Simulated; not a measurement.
C$_{2}$H$_{4}$OS, SMILES `C1OCS1`, 8 atoms. The species carries charge 0 and has multiplicity 1. All runs use 2 threads of an INTEL XEON PLATINUM 8581C on a shared host. Correlated methods freeze the cores.

(1) How many basis functions does each run have, and how long does it take? RKS r2SCAN0-D4/def2-TZVPP energy; RKS PBE0-D4/def2-TZVP frequencies; RKS ωB97X-V/def2-TZVPP energy; RKS PBE0-D4/def2-TZVP relaxation (5 steps); RKS PBE0-D4/def2-QZVPP energy; RHF-CCSD(T)/def2-TZVPP energy; direct RPA on PBE orbitals/def2-TZVPP energy; RKS ωB97M-V/def2-QZVPP energy; RKS r2SCANh-D4/def2-TZVPP energy; RKS PBE-D4/def2-TZVPP energy and forces; RHF-CCSD(T)/def2-SVP energy; RKS ωB97M-V/def2-SVP energy. (Estimate.)

## Answers

(1) The program gave: Other jobs shared the machine, so times are rough.

| level | job | functions | wall time | peak host memory (GiB) |
| --- | --- | --- | --- | --- |
| RHF-CCSD(T)/def2-SVP | energy | 80 | 1.1 s | 0.23 |
| RKS PBE-D4/def2-TZVPP | energy and forces | 191 | 1.6 s | 0.22 |
| RKS ωB97M-V/def2-SVP | energy | 80 | 2.1 s | 0.23 |
| RKS r2SCAN0-D4/def2-TZVPP | energy | 191 | 2.8 s | 0.39 |
| RKS r2SCANh-D4/def2-TZVPP | energy | 191 | 3.1 s | 0.44 |
| direct RPA on PBE orbitals/def2-TZVPP | energy | 191 | 3.4 s | 0.39 |
| RKS ωB97X-V/def2-TZVPP | energy | 191 | 4.1 s | 0.52 |
| RKS PBE0-D4/def2-QZVPP | energy | 361 | 4.6 s | 0.92 |
| RKS ωB97M-V/def2-QZVPP | energy | 361 | 9.5 s | 1.1 |
| RKS PBE0-D4/def2-TZVP | relaxation (5 steps) | 154 | 11 s | 0.33 |
| RHF-CCSD(T)/def2-TZVPP | energy | 191 | 16 s | 1.5 |
| RKS PBE0-D4/def2-TZVP | frequencies | 154 | 35 s | 0.33 |

Hardware for the timed runs behind this: 2 threads of Intel Xeon Platinum 8581C. The machines were shared with other jobs. The program was a development build.
